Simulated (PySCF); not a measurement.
## Calibrating a computed gas-phase basicity (−ΔG)

These are calculated values, ωB97X-D3(BJ)/def2-TZVP in PySCF (grid level 2) at geometries from PBE0-D3(BJ)/def2-SVP. Thermal corrections: PBE0-D3(BJ)/def2-SVP frequencies, unscaled, ideal gas at 298.15 K and 1 bar, quasi-RRHO entropy.

| molecule | computed / kJ/mol | measured / kJ/mol |
| --- | --- | --- |
| 2,3-butanedione, `CC(=O)C(C)=O` (C4H6O2) | 745 | 770 |
| propionaldehyde, `CCC=O` (C3H6O) | 767 | 754 |
| acetic acid, `CC(=O)O` (C2H4O2) | 769 | 753 |
| `OCCO` (C2H6O2) | 779 | 774 |
| cyclobutanone, `O=C1CCC1` (C4H6O) | 784 | ? |
| methacrolein, `C=C(C)C=O` (C4H6O) | 791 | 777 |
| methyl propionate, `CCC(=O)OC` (C4H8O2) | 795 | 799 |
| `COC(C)C` (C4H10O) | 804 | 797 |
| diethyl ether, `CCOCC` (C4H10O) | 806 | 801 |

Q: Fit a straight line to the complete rows and predict the measured value of cyclobutanone, `O=C1CCC1` (C4H6O).

A: measured = 213.1 + 0.7226·computed (8 points, rms 11 kJ/mol, correlation 0.785). At 784 this gives 780 kJ/mol; the measured value is 773 kJ/mol, so the fit is off by 7. The points scatter widely, so the line says little.

Measured values: NIST Chemistry WebBook, evaluated or the median of agreeing entries.

2,3-butanedione: the gap is larger than usual, and may come from another state, site, conformer or species, from the functional or basis, or from an outlying measurement.

(cyclobutanone) Hardware: 1 thread of AMD EPYC 7R43 64-Core, shared with other jobs. Command: `OMP_NUM_THREADS=1 python redox_run.py task.json out`. Structures, frequencies and single points: 8.4 min.
